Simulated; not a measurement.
**N2: vertical and adiabatic energies of changing the electron count**

Aim: vertical and adiabatic energies of changing the electron count, for N2, run from a script.

Program: the Python package of the program. Level of theory: PBE/def2-TZVP. These are calculated values, not measurements.

### Step 1. Starting point

Bond lengths: N1–N2 1.460 Å.

The script holds or builds the structure itself.

### Step 2. The script

The input, n2_adiabatic.py:

```python
"""Vertical and adiabatic ionisation of N2."""

import itertools

import dft as az
from ase import Atoms
from ase.data import atomic_numbers, covalent_radii
import numpy as np

BASIS = "def2-TZVP"
FUNCTIONAL = "pbe"
CHARGE = 1

atoms = Atoms(["N", "N"], positions=[
    (0.73, 0.0, 0.0),
    (-0.73, 0.0, 0.0),
])
geometry = az.Crystal.molecule_from_ase(atoms)

calculation = (
    geometry.calculation()
    .basis(gaussian=BASIS)
    .functional(FUNCTIONAL)
)
symbols = [site.symbol for site in geometry.cartesian_sites]
start = np.array([site.position_ang for site in geometry.cartesian_sites], dtype=float)
data = calculation.relax(force_tolerance=0.01).run(threads=1).report
end = np.array(data["positions_ang"])

minimum = az.Crystal.molecule()
for symbol, place in zip(symbols, end):
    minimum = minimum.atom(symbol, place.tolist())
ion = (
    minimum.calculation()
    .basis(gaussian=BASIS)
    .functional(FUNCTIONAL)
    .charge(CHARGE)
    .spin("collinear", total=1)
)
vertical = ion.run(threads=1).report
settled = ion.relax(force_tolerance=0.01, max_steps=80).run(threads=1).report
print(f"vertical ionisation energy   {vertical['free_energy_ev'] - data['free_energy_ev']:.3f} eV")
print(f"adiabatic, no zero point     {settled['free_energy_ev'] - data['free_energy_ev']:.3f} eV")
print(f"relaxation energy of the ion {vertical['free_energy_ev'] - settled['free_energy_ev']:.3f} eV")
ionised = np.array(settled["positions_ang"])
# pairs closer than 1.2 times the sum of covalent radii, before or after
radius = [covalent_radii[atomic_numbers[s]] for s in symbols]
span = lambda where, i, j: np.linalg.norm(where[i] - where[j])
bonded = [(i, j) for i, j in itertools.combinations(range(len(symbols)), 2) if min(span(end, i, j), span(ionised, i, j)) < 1.2 * (radius[i] + radius[j])]
print("pair        before    after (A)")
for i, j in bonded:
    print(f"{symbols[i]}{i}-{symbols[j]}{j}".ljust(10), f"{span(end, i, j):8.4f} {span(ionised, i, j):8.4f}")
```

### Step 3. The calls as engine input

The engine receives this input (first run):

```yaml
crystal:
  periodic: [false, false, false]
  atoms:
    - { symbol: "N", position_ang: [0.73, 0.0, 0.0] }
    - { symbol: "N", position_ang: [-0.73, 0.0, 0.0] }
basis:
  gaussian:
    orbitals: def2-TZVP
hamiltonian:
  xc: pbe
relax:
  f_tol: 0.01
```

### Step 4. The run

The run is started by

```bash
$ python n2_adiabatic.py
```

The program printed:

```text
vertical ionisation energy   15.362 eV
adiabatic, no zero point     15.353 eV
relaxation energy of the ion 0.009 eV
pair        before    after (A)
N0-N1        1.1030   1.1144
```

It took 5.5 s on 1 thread of Arm Neoverse V2, shared host; peak memory 0.17 GiB.

### Step 5. Inputs of later runs

The engine's inputs for the other runs:

Run 2, against run 1:

```diff
@@ -4,2 +4,2 @@
-    - { symbol: "N", position_ang: [0.73, 0.0, 0.0] }
-    - { symbol: "N", position_ang: [-0.73, 0.0, 0.0] }
+    - { symbol: "N", position_ang: [0.5514911165623344, -1.3820867074451536e-13, 5.913306330986944e-14] }
+    - { symbol: "N", position_ang: [-0.5514911165623344, 1.3820867074451536e-13, -5.913306330986944e-14] }
@@ -11,2 +11,4 @@
-relax:
-  f_tol: 0.01
+magnetization:
+  spin_polarized: true
+  initial_magnetization: 1.0
+total_charge: 1.0
```

Run 3, against run 1:

```diff
@@ -4,2 +4,2 @@
-    - { symbol: "N", position_ang: [0.73, 0.0, 0.0] }
-    - { symbol: "N", position_ang: [-0.73, 0.0, 0.0] }
+    - { symbol: "N", position_ang: [0.5514911165623344, -1.3820867074451536e-13, 5.913306330986944e-14] }
+    - { symbol: "N", position_ang: [-0.5514911165623344, 1.3820867074451536e-13, -5.913306330986944e-14] }
@@ -10,0 +11,4 @@
+magnetization:
+  spin_polarized: true
+  initial_magnetization: 1.0
+total_charge: 1.0
@@ -12,0 +17 @@
+  max_steps: 80
```

### Step 6. The runs side by side

From the records of these 3 runs:

```
run   kind of run         system  unpaired or total moment  energy (eV)  <S²>  SCF cycles in all  CPU time (s)
  1    relaxation             N2                   not set   -2978.3405  0.00                 75           2.4
  2  single point  N2, charge +1                         1   -2962.9789  0.75                 15          0.51
  3    relaxation  N2, charge +1                         1   -2962.9878  0.75                 47           2.2
```

Totals carry meaning only in balanced differences at one level of theory.

### Step 7. The relaxation of run 1, step by step

Step by step:

| step | energy from step 1 (eV) | largest force component (eV/Å) |
| --- | --- | --- |
| 1 | 0.0000 | 15.3042 |
| 2 | -3.9416 | 7.2226 |
| 3 | -2.7475 | 27.3448 |
| 4 | -4.1662 | 2.4418 |
| 5 | -4.1889 | 0.1748 |
| 6 | -4.1890 | 0.0082 |

Step 1 is the start. Step 3 was tried and not accepted.

Before: Bond lengths: N1–N2 1.460 Å.

After: Bond lengths: N1–N2 1.103 Å.

### Step 8. How the relaxation of run 3 went

The steps of the relaxation:

```
step  energy from step 1 (eV)  largest force component (eV/Å)
   1                   0.0000                          1.5769
   2                  -0.0089                          0.0889
   3                  -0.0089                          0.0025
```

Step 1 is the start.

Before: Bond lengths: N1–N2 1.103 Å.

After: Bond lengths: N1–N2 1.114 Å.

### Step 9. Outcome

| quantity | value |
| --- | --- |
| vertical ionisation energy | 15.362 eV |
| adiabatic ionisation energy, no zero point | 15.353 eV |
| runs compared | 3 |

What this shows: The ionisation energy is a difference of two total energies at the neutral geometry; letting the ion relax lowers it by 0.01 eV. Run 1: The relaxation took 4 moves; the largest shift is 0.179 Å. Run 3: The relaxation took 2 moves; the largest shift is 0.006 Å. The start was already close to the minimum. The energies are electronic: no zero-point or thermal terms, and the basis set is short of its limit. The product may relax into another structure.
